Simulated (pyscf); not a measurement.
Concerted two-bond exchange: Cl• (SMILES [Cl]) + F–CH₂–Cl (SMILES FCCl) → Cl–CH•–Cl (SMILES Cl[CH]Cl) + HF (SMILES F)

Gas phase, doublet surface, charge 0. Bonds broken: C2–H5, C2–F6. Bonds formed: Cl1–C2, H5–F6. Optimised with ωB97X-D3(BJ)/def2-SVP in PySCF.

Transition state (Å):

```xyz
6

Cl     0.5625     1.9833    -1.0804
C      0.2659     0.2279    -0.0186
Cl     0.4048     0.6027     1.6430
H     -0.7412     0.0459    -0.3867
H      1.2032     0.0003    -0.5884
F      0.6792    -1.5000    -0.0962
```

One imaginary mode, 1117i cm⁻¹; descent along it reached the two sides named, in the forms told below.

```json
[
 {"bond": "C2–H5", "change": "breaks", "reactant side (Å)": "1.099", "saddle": "1.120", "product side": "3.3"},
 {"bond": "C2–F6", "change": "breaks", "reactant side (Å)": "1.346", "saddle": "1.778", "product side": "3.2"},
 {"bond": "Cl1–C2", "change": "forms", "reactant side (Å)": "3.2", "saddle": "2.073", "product side": "1.701"},
 {"bond": "H5–F6", "change": "forms", "reactant side (Å)": "2.017", "saddle": "1.664", "product side": "0.925"}
]
```

Electronic energies relative to the separated reactants (kJ/mol):

```csv
level,barrier,reaction energy,reverse barrier
ωB97X-D3(BJ)/def2-TZVP,208.5,-21.1,229.6
PBE/def2-TZVP,135.9,-38.5,174.4
r²SCAN/def2-TZVP,158.7,-35.7,194.4
B3LYP-D3(BJ)/def2-TZVP,180.6,-19.8,200.4
PBE0-D3(BJ)/def2-TZVP,183.7,-30.8,214.5
M06-2X/def2-TZVP,221.1,-16.3,237.3
ωB97M-D3(BJ)/def2-TZVP,208.6,-18.1,226.7
HF/def2-TZVP,318.8,+27.2,291.7
```

With ωB97M-D3(BJ)/def2-TZVP energies and thermal terms (ideal gas, 1 atm, RRHO with modes under 100 cm⁻¹ raised to 100, one conformer, R ln 2 for chiral ones without a mode under 150 cm⁻¹), in kJ/mol:

| T (K) | ΔH‡ | ΔG‡ | ΔH | ΔG |
|---|---|---|---|---|
| 298 | 198.3 | 228.1 | -30.9 | -40.5 |
| 600 | 199.4 | 257.9 | -28.0 | -51.5 |
| 900 | 199.8 | 287.0 | -27.5 | -63.4 |
| 1200 | 199.6 | 316.1 | -28.5 | -75.3 |

On the reactant side the descent ends in what is likely a three-electron adduct, which functionals tend to overbind, 21.1 kJ/mol under the separated species and 229.6 kJ/mol under the saddle at ωB97X-D3(BJ)/def2-TZVP. This saddle turned up in a search for another step; its sides and bond changes are read from the two ends of the descent. One saddle was located; it need not be the lowest between these sides. Left out: orbital degeneracy and the spin-orbit lowering of Cl.
